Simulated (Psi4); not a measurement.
C2H5O2 (SMILES CC(=O)[OH2+]), charge +1, singlet, at the geometry of the source list, atoms displaced at random by about 0.02 Å a coordinate. Base run: PBE/STO-3G (Psi4).

Input for Psi4:
```
memory 2 GB

molecule mol {
1 1
  C    -0.080747    0.606270   -0.072114
  O     0.040086    1.780600   -0.082135
  O    -1.307728    0.030581   -0.058360
  H    -1.958479    0.803185   -0.038614
  C     0.977355   -0.431301   -0.086600
  H     1.971762    0.048541   -0.065822
  H     0.880127   -1.060971    0.839257
  H     0.860711   -1.070891   -1.004237
  H    -1.471444   -0.692283    0.548078
}

set basis sto-3g
set reference rks

optimize('pbe')
print_variables()
```

Variants of this job, named by their change:

```csv
change,ΔE vs base (kcal/mol),optimiser steps,core-seconds (rough)
base,0.000,11,40
g_convergence = gau_tight,-0.001,17,60
g_convergence = gau_loose,0.000,10,40
hess_update = bofill,0.002,13,50
intrafrag_step_limit = 0.05,0.000,13,50
step_type = sd,0.020,31,100
intrafrag_hess = lindh,0.028,19,70
```
